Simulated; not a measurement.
Program: an electronic-structure code.

input.yaml

```yaml
crystal:
  periodic: [false, false, false]
  atoms:
    - { symbol: B, position_ang: [-0.889008, 0.343529, -0.625339] }
    - { symbol: C, position_ang: [0.348904, 0.072717, 0.309952] }
    - { symbol: "N", position_ang: [0.88543, -1.110758, 0.306309] }
    - { symbol: H, position_ang: [-1.300755, -0.552266, -1.326482] }
    - { symbol: H, position_ang: [-1.420619, 1.434519, -0.64158] }
    - { symbol: H, position_ang: [0.748523, 0.890033, 0.961029] }
    - { symbol: H, position_ang: [1.688825, -1.145675, 0.970311] }
basis:
  gaussian: { orbitals: def2-SVP }
hamiltonian:
  xc: blyp
  dispersion: d4
neb:
  order_check: false
  images: 7
  f_tol: 0.05
  max_iterations: 8
  final_atoms:
    - { symbol: B, position_ang: [-0.88866209, 0.34375488, -0.62571801] }
    - { symbol: C, position_ang: [0.34685883, 0.07162959, 0.31214003] }
    - { symbol: "N", position_ang: [0.89363559, -1.10716423, 0.29690918] }
    - { symbol: H, position_ang: [-1.43166036, 1.42923489, -0.62779266] }
    - { symbol: H, position_ang: [-1.28764023, -0.54560724, -1.34236237] }
    - { symbol: H, position_ang: [0.73541834, 0.88382282, 0.9759879] }
    - { symbol: H, position_ang: [1.69334992, -1.14357172, 0.96503591] }
  initial_path:
    images:
      - { positions_ang: [[-0.889008, 0.343529, -0.625339], [0.348904, 0.072717, 0.309952], [0.88543, -1.110758, 0.306309], [-1.300755, -0.552266, -1.326482], [-1.420619, 1.434519, -0.64158], [0.748523, 0.890033, 0.961029], [1.688825, -1.145675, 0.970311]] }
      - { positions_ang: [[-0.88376395, 0.33570554, -0.61712821], [0.31399546, 0.05459959, 0.33573728], [0.94885058, -1.02715339, 0.2417523], [-1.42543877, -0.49777272, -1.17598384], [-1.25288493, 1.39626107, -0.81893343], [0.60688388, 0.77876143, 1.07567405], [1.75365772, -1.10830252, 0.91308185]] }
      - { positions_ang: [[-0.8785199, 0.32788207, -0.60891743], [0.27908692, 0.03648217, 0.36152257], [1.01227117, -0.94354877, 0.17719559], [-1.55012253, -0.44327945, -1.02548568], [-1.08515086, 1.35800314, -0.99628687], [0.46524476, 0.66748987, 1.1903191], [1.81849045, -1.07093003, 0.85585271]] }
      - { positions_ang: [[-0.87327585, 0.32005861, -0.60070664], [0.24417837, 0.01836476, 0.38730785], [1.07569175, -0.85994416, 0.11263889], [-1.6748063, -0.38878617, -0.87498751], [-0.91741678, 1.31974521, -1.1736403], [0.32360564, 0.5562183, 1.30496415], [1.88332317, -1.03355755, 0.79862356]] }
      - { positions_ang: [[-0.8680318, 0.31223515, -0.59249586], [0.20926983, 0.00024734, 0.41309313], [1.13911233, -0.77633954, 0.04808219], [-1.79949007, -0.3342929, -0.72448935], [-0.74968271, 1.28148728, -1.35099374], [0.18196651, 0.44494673, 1.41960921], [1.94815589, -0.99618507, 0.74139442]] }
      - { positions_ang: [[-0.87318937, 0.32011508, -0.60080139], [0.24366708, 0.0180929, 0.38785486], [1.07774315, -0.85904571, 0.11028893], [-1.70753264, 0.10658905, -0.70031518], [-0.88417209, 0.82471365, -1.3488359], [0.32032947, 0.55466576, 1.30870388], [1.8844544, -1.03303173, 0.79730479]] }
      - { positions_ang: [[-0.87834695, 0.32799501, -0.60910693], [0.27806433, 0.03593847, 0.36261658], [1.01637396, -0.94175188, 0.17249568], [-1.61557521, 0.547471, -0.676141], [-1.01866147, 0.36794002, -1.34667805], [0.45869243, 0.66438478, 1.19779855], [1.8207529, -1.0698784, 0.85321517]] }
      - { positions_ang: [[-0.88350452, 0.33587495, -0.61741247], [0.31246158, 0.05378403, 0.33737831], [0.95500478, -1.02445806, 0.23470243], [-1.52361779, 0.98835295, -0.65196683], [-1.15315085, -0.08883361, -1.34452021], [0.59705539, 0.7741038, 1.08689323], [1.75705141, -1.10672506, 0.90912554]] }
      - { positions_ang: [[-0.88866209, 0.34375488, -0.62571801], [0.34685883, 0.07162959, 0.31214003], [0.89363559, -1.10716423, 0.29690918], [-1.43166036, 1.42923489, -0.62779266], [-1.28764023, -0.54560724, -1.34236237], [0.73541834, 0.88382282, 0.9759879], [1.69334992, -1.14357172, 0.96503591]] }
  spring: -5.0
```

Launched with:

```bash
$ dft run input.yaml --threads 1 --pin off --max-ram 2048MiB --backend cpu --events-out ev --progress --plain --runs-dir out
```

Task: What does the program answer?

Result: The input was rejected before any iteration.

```
Error: invalid value for `neb.spring`: must be finite and > 0; got -5 eV/Å²
```

The BLYP-D4/def2-SVP path search behind this (7 atoms in its input) lasted 0.03 s of wall time on one thread of Arm Neoverse V1. The host was shared, and the program was a development build.
